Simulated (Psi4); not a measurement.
C₂H₆O, triplet, at the geometry of the source list (a higher spin typed on purpose: for a closed-shell molecule this is an excited state); MP2/STO-3G (Psi4).

The Psi4 input:
```
memory 2 GB

molecule mol {
0 3
C    -0.869300    0.226800    0.204600
C     0.390900   -0.354800   -0.427200
O     1.555500    0.358500   -0.078500
H    -1.741900   -0.324600   -0.133500
H    -0.980100    1.270700   -0.076700
H    -0.816500    0.162100    1.290600
H     0.493600   -1.413800   -0.145600
H     0.333900   -0.291700   -1.516100
H     1.633800    0.366700    0.882300
}

set {
  basis sto-3g
  reference uhf
  puream true
}

energy('mp2')
print_variables()
```

It wrote (shortened):

```
    SCF Algorithm Type (re)set to DF.

   => Loading Basis Set <=

    Name: STO-3G
    Role: ORBITAL
    Keyword: BASIS

         ---------------------------------------------------------
                                   SCF
               by Justin Turney, Rob Parrish, Andy Simmonett
                          and Daniel G. A. Smith
                              UHF Reference
         ---------------------------------------------------------

  ==> Geometry <==

    Molecular point group: c1
    Full point group: C1

    Geometry (in Angstrom), charge = 0, multiplicity = 3:

       Center              X                  Y                   Z               Mass
    ------------   -----------------  -----------------  -----------------  -----------------
         C           -1.261414017088     0.140665946681     0.283298929282    12.000000000000
         C           -0.001214017088    -0.440934053319    -0.348501070718    12.000000000000
         O            1.163385982912     0.272365946681     0.000198929282    15.994914619570
         H           -2.134014017088    -0.410734053319    -0.054801070718     1.007825032230
         H           -1.372214017088     1.184565946681     0.001998929282     1.007825032230
         H           -1.208614017088     0.075965946681     1.369298929282     1.007825032230
         H            0.101485982912    -1.499934053319    -0.066901070718     1.007825032230
         H           -0.058214017088    -0.377834053319    -1.437401070718     1.007825032230
         H            1.241685982912     0.280565946681     0.960998929282     1.007825032230

  Running in c1 symmetry.

  Rotational constants: A =      1.15449  B =      0.30922  C =      0.27296 [cm^-1]
  Rotational constants: A =  34610.74165  B =   9270.16315  C =   8183.22333 [MHz]
  Nuclear repulsion =   81.937050178114106

  Charge       = 0
  Multiplicity = 3
  Electrons    = 26
  Nalpha       = 14
  Nbeta        = 12

  ==> Algorithm <==

  SCF Algorithm Type is DF.
  DIIS enabled.
  MOM disabled.
  Fractional occupation disabled.
  Guess Type is SAD.
  Energy threshold   = 1.00e-08
  Density threshold  = 1.00e-08
  Integral threshold = 1.00e-12

  ==> Primary Basis <==

  Basis Set: STO-3G
    Blend: STO-3G
    Number of shells: 15
    Number of basis functions: 21
    Number of Cartesian functions: 21
    Spherical Harmonics?: true
    Max angular momentum: 1

   => Loading Basis Set <=

    Name: (STO-3G AUX)
    Role: JKFIT
    Keyword: DF_BASIS_SCF

[...]
  @DF-UHF Final Energy:  -151.75852074969549
    Total Energy =                       -151.7585207496954922
[...]
 Magnitude           :                                                    0.2373066

 ------------------------------------------------------------------------------------

  //>>>>>>>>>>>>>>>>>>>>>>>>>>>>>>>>>>>//
  //               DFMP2               //
  //<<<<<<<<<<<<<<<<<<<<<<<<<<<<<<<<<<<//

   => Loading Basis Set <=

    Name: (STO-3G AUX)
    Role: RIFIT
    Keyword: DF_BASIS_MP2

	 --------------------------------------------------------
	                          DF-MP2
	      2nd-Order Density-Fitted Moller-Plesset Theory

	        Rob Parrish, Justin Turney, Andy Simmonett,
	           Ed Hohenstein, and C. David Sherrill
	 --------------------------------------------------------

	 --------------------------------------------------------
	                 NBF =    21, NAUX =   228
	 --------------------------------------------------------
	   CLASS    FOCC     OCC    AOCC    AVIR     VIR    FVIR
	   ALPHA       0      14      14       7       7       0
	    BETA       0      12      12       9       9       0
	 --------------------------------------------------------

	-----------------------------------------------------------
	 ==================> DF-MP2 Energies <====================
	-----------------------------------------------------------
	 Reference Energy          =    -151.7585207496954922 [Eh]
	 Singles Energy            =      -0.0000000000000000 [Eh]
	 Same-Spin Energy          =      -0.0133912413854893 [Eh]
	 Opposite-Spin Energy      =      -0.1114728143898431 [Eh]
	 Correlation Energy        =      -0.1248640557753324 [Eh]
	 Total Energy              =    -151.8833848054708255 [Eh]
	-----------------------------------------------------------
	 ================> DF-SCS-MP2 Energies <==================
	-----------------------------------------------------------
	 SCS Same-Spin Scale       =       0.3333333333333333 [-]
	 SCS Opposite-Spin Scale   =       1.2000000000000000 [-]
	 SCS Same-Spin Energy      =      -0.0044637471284964 [Eh]
	 SCS Opposite-Spin Energy  =      -0.1337673772678117 [Eh]
	 SCS Correlation Energy    =      -0.1382311243963082 [Eh]
	 SCS Total Energy          =    -151.8967518740917910 [Eh]
	-----------------------------------------------------------

  Variable Map:
  ----------------------------------------------------------------------------
[...]
  Array Variable Map:
  ----------------------------------------------------------------------------
[...]
[...]
```
